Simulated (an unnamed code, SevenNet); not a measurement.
**How the lattice constant a of 1T (CdI2-type) PdTe2 moves with the method**

No measured value is used here.

| level (code) | value (Å) |
|---|---|
| SevenNet-0 | 4.148 |
| LDA (unnamed code) | 4.009 |
| PBE (unnamed code) | 4.102 |
| rVV10 (unnamed code) | 4.137 |
| HSE06 (unnamed code) | 4.062 |

LDA: LDA has no dispersion term either, though it tends to give short spacings of layers, chains or molecules. PBE, HSE06: the cell comes from a level without a dispersion term, which matters for the spacing of layers, chains or molecules. Cutoffs and k meshes differ between the levels. The unnamed code's density-functional and Hartree–Fock values are scalar-relativistic unless marked +SOC, with PAW data made under PBE.

Machine-learned potentials (SevenNet-0) are trained on DFT data: a solid inside that data is no test of them.

The unnamed code is a first-principles code.
